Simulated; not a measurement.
# SiNH4 (SMILES [NH][SiH3]): UB3LYP/6-31G(d) (Cartesian functions)

What is the vertical doublet–quartet gap of SiNH4 at UB3LYP/6-31G* (Cartesian functions)? 

The calculation is run with an electronic-structure code.

43 further runs of the same task are left out: 43 set aside as unsound or not needed.

## (1) Starting point

SiNH4: 6 atoms, total charge 0, spin state doublet. SMILES: `[NH][SiH3]`. The coordinates come from a PBE0-D4/def2-TZVP relaxation.

Bond lengths: N1–Si2 1.753 Å, N1–H3 1.023 Å, Si2–H4 1.491 Å, Si2–H5 1.491 Å, Si2–H6 1.481 Å. Angles: N1–Si2–H4 110.8°, N1–Si2–H5 109.1°, N1–Si2–H6 109.3°, Si2–N1–H3 111.9°, H4–Si2–H5 108.6°, H4–Si2–H6 109.5°, H5–Si2–H6 109.5°.

## (2) The energy at UB3LYP/6-31G(d) (Cartesian functions)

job.yaml

```yaml
crystal:
  periodic: [false, false, false]
  atoms:
    - {symbol: N, position_ang: [0.592100, -0.835200, 0.909500]}
    - {symbol: Si, position_ang: [-0.203700, 0.347600, -0.110000]}
    - {symbol: H, position_ang: [0.922800, -1.640700, 0.372700]}
    - {symbol: H, position_ang: [-1.310600, -0.282300, -0.885500]}
    - {symbol: H, position_ang: [0.789500, 0.911800, -1.068900]}
    - {symbol: H, position_ang: [-0.748100, 1.434800, 0.736200]}
basis:
  gaussian:
    orbitals: "6-31G*"
hamiltonian:
  xc: {name: B3LYP}
accuracy: high
output:
  orbitals: {seedname: orbitals}
magnetization:
  spin_polarized: true
  initial_magnetization: 1
```

Launch:

```bash
$ dft run job.yaml --threads 1 --pin off --max-ram 3480MiB --events-out events.jsonl --progress --plain --runs-dir runs
```

Output:

```text
Warning: RAYON_NUM_THREADS=1 ignored (pool sized by the plan → 1); use --threads N
Functional definition: B3LYP
  name "B3LYP"
  parameter a0 = 0.2
  parameter ax = 0.72
  parameter ac = 0.81
  exchange = (1 - a0 - ax)*slater_x + ax*b88_x + a0*exact_x
  correlation = (1 - ac)*vwn_rpa_c + ac*lyp_c
908 factors; integrals over basis functions are off by at most 3.6e-9 eV
mean field evaluation 1: about -9426.6196 eV, gradient 3.1e1 eV
mean field evaluation 2: about -9418.2295 eV, gradient 5.0e1 eV
mean field evaluation 4: about -9430.8984 eV, gradient 1.1e0 eV
mean field evaluation 8: about -9431.0025 eV, gradient 2.1e-2 eV
mean field evaluation 16: about -9431.0025 eV, gradient 4.5e-5 eV
mean field evaluation 32: about -9430.8911 eV, gradient 2.0e0 eV
mean field -9431.00251556 eV, -346.5829498837 hartree, gradient 5.7e-8 eV, S^2 0.753326; 2 other end points of the search recorded, 0 dependent functions left out
reference -9431.00254948 eV, -346.5829511303 hartree; 13, 12 occupied and 29, 30 virtual orbitals, 908 factors
Total energy: -9431.00254948 eV, -346.5829511303 hartree
```

It took 4.8 s on 1 thread of Arm Neoverse V2, shared host; peak memory 0.15 GiB.

## (3) The quartet

job.yaml

```yaml
crystal:
  periodic: [false, false, false]
  atoms:
    - {symbol: "N", position_ang: [0.592100, -0.835200, 0.909500]}
    - {symbol: Si, position_ang: [-0.203700, 0.347600, -0.110000]}
    - {symbol: H, position_ang: [0.922800, -1.640700, 0.372700]}
    - {symbol: H, position_ang: [-1.310600, -0.282300, -0.885500]}
    - {symbol: H, position_ang: [0.789500, 0.911800, -1.068900]}
    - {symbol: H, position_ang: [-0.748100, 1.434800, 0.736200]}
basis:
  gaussian:
    orbitals: "6-31G*"
magnetization:
  spin_polarized: true
  initial_magnetization: 3
hamiltonian:
  xc: {name: B3LYP}
accuracy: high
output: {orbitals: {seedname: orbitals}}
```

Launch:

```bash
$ dft run job.yaml --threads 1 --pin off --max-ram 3480MiB --events-out events.jsonl --progress --plain --runs-dir runs
```

Output, shortened:

```text
Warning: RAYON_NUM_THREADS=1 ignored (pool sized by the plan → 1); use --threads N
[... 7 set-up lines as earlier in the session ...]
908 factors; integrals over basis functions are off by at most 3.6e-9 eV
mean field evaluation 1: about -9422.4232 eV, gradient 1.9e1 eV
mean field evaluation 2: about -9419.8459 eV, gradient 2.9e1 eV
mean field evaluation 4: about -9424.2443 eV, gradient 3.6e0 eV
mean field evaluation 8: about -9424.4744 eV, gradient 1.3e-1 eV
mean field evaluation 16: about -9424.4747 eV, gradient 3.2e-4 eV
mean field -9424.47469302 eV, -346.3430568299 hartree, gradient 9.0e-8 eV, S^2 3.758110; 0 other end points of the search recorded, 0 dependent functions left out
reference -9424.47472942 eV, -346.3430581677 hartree; 14, 11 occupied and 28, 31 virtual orbitals, 908 factors
Total energy: -9424.47472942 eV, -346.3430581677 hartree
```

Run time: 5.1 s. Hardware: 1 thread of Arm Neoverse V2, shared host; peak memory 0.15 GiB.

## (4) Outcome

At UB3LYP/6-31G* (Cartesian functions):

| quantity | value |
| --- | --- |
| doublet: total energy | -346.58295 Eh |
| doublet: HOMO energy (highest over α and β) | -7.44 eV |
| doublet: LUMO energy (lowest over α and β) | -3.50 eV |
| doublet: ⟨S²⟩ | 0.753 |
| quartet: total energy | -346.34306 Eh |
| quartet: HOMO energy (highest over α and β) | -1.64 eV |
| quartet: ⟨S²⟩ | 3.758 |
| vertical energy of the quartet above the doublet | 6.528 eV |

What this shows: At this shape the quartet lies 6.53 eV (151 kcal/mol) above the doublet.
